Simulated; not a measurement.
Breaking the F1–H2 bond in HF (multiplicity 1 held). Energies count from the point at 0.925 Å.


Signs of static correlation in cc-pVDZ, with CASSCF(8,5), from runs.

| R (Å) | T1 of restricted CCSD | ⟨S²⟩ of UHF | largest double amplitude of restricted CCSD | weight of the CASSCF reference in MRCISD | CASSCF natural occupations |
|---|---|---|---|---|---|
| 0.740 | 0.004 | 0.000 | 0.045 | 0.969 | 2.00 2.00 2.00 1.99 0.01 |
| 0.832 | 0.005 | 0.000 | 0.046 | 0.968 | 2.00 2.00 2.00 1.99 0.01 |
| 0.925 | 0.006 | 0.000 | 0.047 | 0.968 | 2.00 2.00 2.00 1.98 0.02 |
| 1.017 | 0.007 | 0.000 | 0.049 | 0.967 | 2.00 2.00 2.00 1.97 0.03 |
| 1.109 | 0.009 | 0.000 | 0.066 | 0.967 | 2.00 2.00 2.00 1.96 0.05 |
| 1.248 | 0.013 | 0.000 | 0.110 | 0.967 | 2.00 2.00 2.00 1.93 0.08 |
| 1.387 | 0.018 | 0.325 | ? | 0.968 | 2.00 2.00 2.00 1.88 0.12 |
| 1.618 | 0.029 | 0.728 | 0.262 | 0.969 | 2.00 2.00 2.00 1.76 0.24 |
| 1.849 | 0.045 | 0.884 | 0.378 | 0.971 | 2.00 2.00 2.00 1.61 0.39 |
| 2.126 | 0.065 | 0.957 | 0.529 | 0.972 | 2.00 2.00 2.00 1.42 0.58 |
| 2.496 | 0.089 | 0.990 | ? | 0.972 | 2.00 2.00 2.00 1.23 0.77 |
| 2.958 | 0.106 | 1.000 | 0.864 | 0.973 | 2.00 2.00 2.00 1.11 0.89 |
| 3.698 | 0.115 | 1.002 | 0.969 | 0.973 | 2.00 2.00 2.00 1.03 0.97 |

**Question.** Fill in the missing entries.

**Answer.** 
- 1.387, largest double amplitude of restricted CCSD: 0.161
- 2.496, largest double amplitude of restricted CCSD: 0.710

Doubts at one or more of the structures used: a restricted determinant that unrestricted orbitals would lower (R-CCSD(T)/cc-pVDZ); other coupled-cluster roots lie near (R-CCSD(T)/cc-pVDZ); T1 above 0.05 (R-CCSD(T)/cc-pVDZ, U-CCSD(T)/cc-pVDZ); a spin-contaminated determinant (U-CCSD(T)/cc-pVDZ); the program's own flag: other amplitudes (U-CCSD(T)/cc-pVDZ).
